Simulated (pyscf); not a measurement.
**Addition across a multiple bond or ene-type step: H₂C=NH₂⁺ + H₂ → H₃C–NH₃⁺**

Gas phase, singlet surface, charge 1. Bonds broken: H2–H6. Bonds formed: C1–H2, N5–H6. Single points on ωB97X-D3(BJ)/def2-SVP structures (PySCF, gas phase).

Transition state (Å):

```xyz
8

C     -1.1069    -0.2907    -0.0814
H     -1.2536     0.3625     1.0109
H     -0.7859    -1.2364     0.3792
H     -2.1645    -0.2728    -0.3825
N     -0.1801     0.3120    -0.9979
H     -0.6486     0.7773     0.4373
H      0.7009    -0.1776    -1.1357
H     -0.5783     0.7123    -1.8441
```

One imaginary mode, 1349i cm⁻¹; descent along it reached the two sides named, in the forms told below.

```csv
bond,change,reactant side (Å),saddle,product side
H2–H6,breaks,0.761,0.931,2.260
C1–H2,forms,2.8,1.281,1.096
N5–H6,forms,3.3,1.580,1.029
```

Electronic energies relative to the separated reactants (kJ/mol):

```json
[
 {"level": "ωB97X-D3(BJ)/def2-TZVP", "barrier": "181.9", "reaction energy": "-178.3", "reverse barrier": "360.2"},
 {"level": "PBE/def2-TZVP", "barrier": "163.9", "reaction energy": "-174.2", "reverse barrier": "338.2"},
 {"level": "r²SCAN/def2-TZVP", "barrier": "173.2", "reaction energy": "-178.1", "reverse barrier": "351.3"},
 {"level": "B3LYP-D3(BJ)/def2-TZVP", "barrier": "190.2", "reaction energy": "-167.3", "reverse barrier": "357.5"},
 {"level": "PBE0-D3(BJ)/def2-TZVP", "barrier": "162.3", "reaction energy": "-189.3", "reverse barrier": "351.6"},
 {"level": "M06-2X/def2-TZVP", "barrier": "182.7", "reaction energy": "-175.0", "reverse barrier": "357.7"},
 {"level": "ωB97M-D3(BJ)/def2-TZVP", "barrier": "183.3", "reaction energy": "-174.6", "reverse barrier": "357.9"},
 {"level": "HF/def2-TZVP", "barrier": "234.7", "reaction energy": "-159.6", "reverse barrier": "394.2"}
]
```

With ωB97M-D3(BJ)/def2-TZVP energies and thermal terms (ideal gas, 1 atm, RRHO with modes under 100 cm⁻¹ raised to 100, one conformer, R ln 2 for chiral ones without a mode under 150 cm⁻¹), in kJ/mol:

```
T (K)    ΔH‡    ΔG‡      ΔH      ΔG
-----  -----  -----  ------  ------
298    191.7  225.2  -142.2  -105.9
600    188.0  260.8  -146.9   -67.1
900    186.6  297.7  -148.8   -26.8
1200   186.6  334.7  -148.6   +13.9
```

On the product side the descent ends in eclipsed H₃C–NH₃⁺, which is the top of the rotation about the C–N bond and no minimum, held there by symmetry. It lies 9.7 kJ/mol over the staggered minimum and 350.5 kJ/mol under the saddle at ωB97X-D3(BJ)/def2-TZVP. At the saddle there is also a short C–H contact that neither side keeps. This saddle turned up in a search for another step; its sides and bond changes are read from the two ends of the descent. This is the saddle that the search found; another between the same sides may lie lower.
